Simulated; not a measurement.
Computed with an electronic-structure code on PBE0-D4/def2-TZVP structures; ΔE is electronic, products minus reactants. CCSD(T)/CBS adds triple-zeta CCSD(T) − MP2 to the extrapolated MP2 energy (def2 sets, frozen cores). DFT in def2-TZVPP. One conformer a species, not always the lowest.

Reaction (isomerisation): `C=C1CC1F` → `C#CCCF`

```json
{"species": "`C=C1CC1F`", "BHLYP energy (Eh)": "-255.15867"}
{"species": "`C#CCCF`", "BHLYP energy (Eh)": "-255.16880"}
```

Task: Work out ΔE.

Result: ΔE = (-255.16880) − (-255.15867) = -0.01013 Eh = -0.28 eV. CCSD(T)/CBS gives -0.34 eV.

Largest T1 diagnostic among the species: 0.011.

In def2-TZVPP, CCSD(T) changes the Hartree–Fock value by +0.13 eV (the triples alone add +0.01 eV) and MP2 changes it by +0.08 eV. Leaving LDA and LC-ωPBE aside and taking each functional with its dispersion term where it has one, the values, not all of them listed here, spread over 0.32 eV, from B2PLYP to PBE-D4. LDA lies +0.16 eV from PBE without D4. At CCSD(T), def2-SVP lies +0.11 eV from the extrapolated value and def2-TZVPP +0.01 eV.

Wall times of runs on species here (10 atoms): PBE0-D4/def2-TZVPP single point (2 runs), 2.1 to 3.8 s each; PBE0-D4/def2-TZVP vibrational analysis (2 runs), 1.8 to 4.7 min each. They ran on 2 to 4 threads of Intel Xeon Platinum 8259CL (where recorded). Some hosts were shared, and the program was a development build.
